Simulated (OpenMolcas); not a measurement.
# triplet BH2F: levels of theory compared

Aim: a comparison of 3 runs (UPBE/STO-3G, USVWN5/STO-3G, ROMP2/STO-3G) of triplet BH2F. 

Program for the calculation: OpenMolcas 26.06.

### Step 1. The system as given

BH2F: 4 atoms, total charge 0, spin state triplet. As SMILES of the parent species, `[H]B([H])F`. The coordinates come from a GFN2-xTB relaxation. That shape belongs to the parent species and isn't relaxed for this state.

Bond lengths: B1–F4 1.306 Å, B1–H2 1.171 Å, B1–H3 1.171 Å. Angles: H2–B1–F4 117.3°, H3–B1–F4 117.3°, H2–B1–H3 125.4°.

### Step 2. The energy at UPBE/STO-3G (run 1)

File input.xyz:

```xyz
4

B      0.029990     0.049200     0.000600
H      1.198420    -0.033970     0.015630
H     -0.578270     1.050180    -0.019450
F     -0.650140    -1.065400     0.003230
```

File run.inp:

```
&GATEWAY
  BasLib=$CurrDir
  Coord=input.xyz
  Basis=STO-3G
  Group=NoSym

&SEWARD
  GridInput
  Grid=UltraFine
  End of Grid

&SCF
  UHF
  Spin=3
  KSDFT=PBE
  Thresholds=1e-10 1e-07 1e-07 1e-05
  PrOrbitals=1 1
```

The basis set STO-3G is read from a file made from the Basis Set Exchange's data (not shown).

Launch:

```bash
$ export MOLCAS_MEM=1860
$ pymolcas run.inp > run.log
```

Log:

```text
--- Start Module: gateway ---
[...]
--- Stop Module: gateway /rc=_RC_ALL_IS_WELL_ ---
--- Start Module: seward ---
[...]
      Basis functions           12
--- Stop Module: seward /rc=_RC_ALL_IS_WELL_ ---
--- Start Module: scf ---
[...]
       Convergence after  15 Iterations
[...]
::    Total KS-DFT energy                            -123.8020831852
[...]
      Total spin, S                                     1.0001678328
[...]
      Total electronic charge=   16.000000
      Total            charge=   -0.000000
[...]
      Dipole Moment (debye):
      Origin of the operator (angstrom)=   -0.3559   -0.5832    0.0020
                   X= -4.0137E-01               Y= -6.5792E-01               Z= -7.7122E-04           Total=  7.7068E-01
      Quadrupole Moment (debye*angstrom):
[...]
--- Stop Module: scf /rc=_RC_ALL_IS_WELL_ ---
[...]
```

Wall time 4.8 s (1 thread of Arm Neoverse V2, shared host); peak memory 0.37 GiB.

### Step 3. A single-point energy at USVWN5/STO-3G (run 2)

input.xyz is that of step 2.

run.inp, as its differences from that of step 2:

```diff
@@ -1 +1,3 @@
+* BFH2 Kohn-Sham DFT
+
 &GATEWAY
@@ -14,3 +16,3 @@
   Spin=3
-  KSDFT=PBE
+  KSDFT=SVWN5
   Thresholds=1e-10 1e-07 1e-07 1e-05
```

The basis set STO-3G is read from a file made from the Basis Set Exchange's data (not shown).

Launch:

```bash
$ export MOLCAS_MEM=1860
$ pymolcas run.inp > run.log
```

Log:

```text
--- Start Module: gateway ---
[...]
--- Stop Module: gateway /rc=_RC_ALL_IS_WELL_ ---
--- Start Module: seward ---
[...]
      Basis functions           12
--- Stop Module: seward /rc=_RC_ALL_IS_WELL_ ---
--- Start Module: scf ---
[...]
       Convergence after  15 Iterations
[...]
::    Total KS-DFT energy                            -122.9845264970
[...]
      Total spin, S                                     1.0000626224
[...]
      Total electronic charge=   16.000000
      Total            charge=   -0.000000
[...]
      Dipole Moment (debye):
      Origin of the operator (angstrom)=   -0.3559   -0.5832    0.0020
                   X= -3.4264E-01               Y= -5.6169E-01               Z= -1.1877E-03           Total=  6.5795E-01
      Quadrupole Moment (debye*angstrom):
[...]
--- Stop Module: scf /rc=_RC_ALL_IS_WELL_ ---
[...]
```

Wall time 3.9 s (1 thread of Arm Neoverse V2, shared host); peak memory 0.37 GiB.

### Step 4. A single-point energy at ROMP2/STO-3G (run 3)

input.xyz is that of step 3.

File run.inp:

```
* BFH2 ROMP2

&GATEWAY
 BasLib
 $CurrDir
 Coord
 input.xyz
 Basis
 STO-3G
 Group
 NoSym

&SEWARD

&SCF
 UHF
 Spin
 3
 Thresholds
 1e-10 1e-07 1e-07 1e-05
 PrOrbitals
 1 1

&RASSCF
 FileOrb
 $Project.UnaOrb
 Spin
 3
 Nactel
 2 0 0
 Inactive
 7
 Ras2
 2
 OutOrbitals
 Canonical
 OrbListing
 Nothing

&CASPT2
 IPEA
 0.0
 Frozen
 2
```

The basis set STO-3G is read from a file made from the Basis Set Exchange's data (not shown).

Launch:

```bash
$ export MOLCAS_MEM=1860
$ pymolcas run.inp > run.log
```

Log:

```text
--- Start Module: gateway ---
[...]
--- Stop Module: gateway /rc=_RC_ALL_IS_WELL_ ---
[...]
      Basis functions           12
[...]
       Convergence after  20 Iterations
[...]
::    Total SCF energy                               -123.3677195487
[...]
      Total spin, S                                     1.0013546066
[...]
--- Start Module: rasscf ---
[...]
      Number of active orbitals                  2
[...]
      Spin quantum number                      1.0
[...]
      Active orbitals                            2
[...]
      Number of CSFs                             1
[...]
      Number of root(s) required                 1
[...]
      Convergence after  9 iterations
[...]
      printout of CI-coefficients larger than  0.05 for root  1
      energy=    -123.365618
      conf/sym  11     Coeff  Weight
             1  uu   1.00000 1.00000
      Natural orbitals and occupation numbers for root  1
      sym 1:   1.000000   1.000000
      ************************************************************************************************************************
      *                                                    Final results                                                     *
[...]
::    RASSCF root number  1 Total energy:   -123.36561798
[...]
      Total electronic charge=   16.000000
      Total            charge=   -0.000000
[...]
      Dipole Moment (debye):
      Origin of the operator (angstrom)=   -0.3559   -0.5832    0.0020
                   X= -1.1220E+00               Y= -1.8388E+00               Z=  2.7937E-03           Total=  2.1541E+00
      Quadrupole Moment (debye*angstrom):
[...]
--- Stop Module: rasscf /rc=_RC_ALL_IS_WELL_ ---
--- Start Module: caspt2 ---
[...]
 ###    WARNING: User changed nr of frozen orbitals.                         ###
 ###############################################################################
[...]
      E2 (Variational):          -0.0496631339
      Total energy:            -123.4152811155
[...]
      Reference weight:           0.97513
[...]
::    CASPT2 Root  1     Total energy:   -123.41528112
[...]
--- Stop Module: caspt2 /rc=_RC_ALL_IS_WELL_ ---
[...]
```

Wall time 2.4 s (1 thread of Arm Neoverse V2, shared host); peak memory 0.37 GiB.

### Step 5. All runs side by side

```csv
run,level,integration grid,frozen core orbitals,energy (Eh),dipole moment (D),⟨S²⟩,wall time
1,UPBE/STO-3G,UltraFine,–,-123.802083,0.77,2.001,4.8 s
2,USVWN5/STO-3G,UltraFine,–,-122.984526,0.66,2.000,3.9 s
3,ROMP2/STO-3G,–,2,-123.415281,–,–,2.4 s
```

### Step 6. Outcome

| quantity | value |
| --- | --- |
| run 3: total energy | -123.41528 Eh |

In words: Totals of different functionals can't be ranked against each other. In runs 1, 2, 3 the basis is minimal, so the values are rough. All runs together took 11 s, the longest 4.8 s.
